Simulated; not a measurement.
in.yaml

```yaml
crystal:
  periodic: [false, false, false]
  atoms:
    - {symbol: Ge, position_ang: [-1.096431, 0.016507, 0.000000]}
    - {symbol: H, position_ang: [-1.607881, 1.463106, 0.000001]}
    - {symbol: H, position_ang: [-1.607881, -0.706793, 1.252791]}
    - {symbol: H, position_ang: [-1.607881, -0.706793, -1.252792]}
    - {symbol: H, position_ang: [0.562569, 0.016507, 0.000000]}
    - {symbol: Si, position_ang: [2.747569, 0.016507, 0.000000]}
    - {symbol: H, position_ang: [3.359749, -0.857778, 1.090012]}
    - {symbol: H, position_ang: [3.359749, -0.857777, -1.090013]}
basis:
  gaussian: {orbitals: def2-SVP, fitting: {mean_field: def2-universal-jkfit}}
magnetization: {spin_polarized: false}
hamiltonian: {xc: hf}
output: {forces: true, orbitals: {seedname: orbitals}}
```

```sh
$ dft run in.yaml --threads 1 --pin off --events-out ev --progress --plain --max-ram 2393MiB
```

The program prints:

```
502 factors; integrals over basis functions are off by at most 3.8e-1 eV
mean field evaluation 1: about -64417.2492 eV, gradient 1.3e1 eV
mean field evaluation 2: about -64418.0623 eV, gradient 4.2e0 eV
mean field evaluation 4: about -64418.1508 eV, gradient 2.9e-1 eV
mean field evaluation 8: about -64418.1516 eV, gradient 1.1e-5 eV
mean field -64418.15156767 eV, -2367.3234059205 hartree, gradient 1.1e-5 eV, S^2 0.000000; 0 other end points of the search recorded, 0 dependent functions left out
the calculation of the forces begins
reference -64418.15156767 eV, -2367.3234059205 hartree; 26, 26 occupied and 54, 54 virtual orbitals, 502 factors
Total energy: -64418.15156767 eV, -2367.3234059205 hartree
Atom 0 at    -1.096431     0.016507     0.000000 Å, force     0.981944    -0.115591     0.000000 eV/Å
Atom 1 at    -1.607881     1.463106     0.000001 Å, force     0.168057    -0.027703     0.000000 eV/Å
Atom 2 at    -1.607881    -0.706793     1.252791 Å, force     0.081179     0.002685    -0.012363 eV/Å
Atom 3 at    -1.607881    -0.706793    -1.252792 Å, force     0.081179     0.002685     0.012363 eV/Å
Atom 4 at     0.562569     0.016507     0.000000 Å, force    -1.869569    -0.166323     0.000000 eV/Å
Atom 5 at     2.747569     0.016507     0.000000 Å, force     1.360811     0.429650    -0.000000 eV/Å
Atom 6 at     3.359749    -0.857778     1.090012 Å, force    -0.401800    -0.062701     0.033166 eV/Å
Atom 7 at     3.359749    -0.857777    -1.090013 Å, force    -0.401800    -0.062701    -0.033166 eV/Å
Dipole moment:    -0.247488    -0.051915    -0.000000 e Å
```

Forces (eV/Å):
```
Ge   0.982 -0.116  0.000
H    0.168 -0.028  0.000
H    0.081  0.003 -0.012
H    0.081  0.003  0.012
H   -1.870 -0.166  0.000
Si   1.361  0.430  0.000
H   -0.402 -0.063  0.033
H   -0.402 -0.063 -0.033
```

Ran on 1 thread of Intel Xeon Platinum 8375C, shared host: 0.66 s wall, 0.11 GiB peak host memory.
